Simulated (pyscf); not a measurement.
7 gas-phase steps of one pattern: four-centre exchange on the singlet surface, C–H + O–Zn or C–H + Se–Zn or C–H + S–Zn broken and C–Zn + H–O or C–Zn + H–S or C–Zn + H–Se formed. Optimised with ωB97X-D3(BJ)/def2-SVP in PySCF. Electronic energies in eV, from the separated reactants; ΔE‡ at ωB97M-D3(BJ)/def2-TZVP, beside the barrier at r²SCAN/def2-TZVP on the same structures. Rows were drawn at random from the steps of this pattern with a verified saddle, stable references and no exit in the data more than 5 kcal/mol lower.

```
row                                  step  ΔE‡(r²SCAN)   ΔE‡
---  ------------------------------------  -----------  ----
1            CH₄ + HO–ZnH → H₃C–ZnH + H₂O         1.38  1.50
2      CH₄ + H₃C–Zn–OH → H₃C–Zn–CH₃ + H₂O         2.46  2.54
3    H₃C–CH₃ + HO–ZnH → H₃C–CH₂–ZnH + H₂O         1.48  1.60
4        CH₄ + HS–Zn–SH → H₃C–Zn–SH + H₂S         1.79  2.01
5            CH₄ + HS–ZnH → H₃C–ZnH + H₂S         1.86  2.08
6          CH₄ + HZn–SeH → H₃C–ZnH + H₂Se         1.92  2.17
7    CH₄ + H₃C–Zn–SeH → H₃C–Zn–CH₃ + H₂Se         1.97     ?
```

Task: From a straight line through the complete rows, estimate the missing barrier and say how far the line can be trusted.

Result: Over the 6 complete rows the means are +1.82 (ΔE‡(r²SCAN)) and 1.98 (ΔE‡); least squares gives b = 0.99 and a = 0.19 eV, with residuals of 0.06 eV (root mean square). For row 7: 0.19 + 0.99 × (+1.97) = 2.14 eV. The computed barrier is 2.20 eV, 0.06 over the line. The line deserves less trust than its small residuals suggest, since row 2 lies far from the other rows and largely sets the slope. Its barrier is far above that of row 1, though only the spectator group on zinc differs (CH₃ for H), while the same change between rows 6 and 7 matters little. Row 2 is therefore probably a higher-lying saddle, and a lower route may exist; its barrier shouldn't be read as an effect of the methyl group. Elements up to Kr have no core potential and no relativistic terms here.
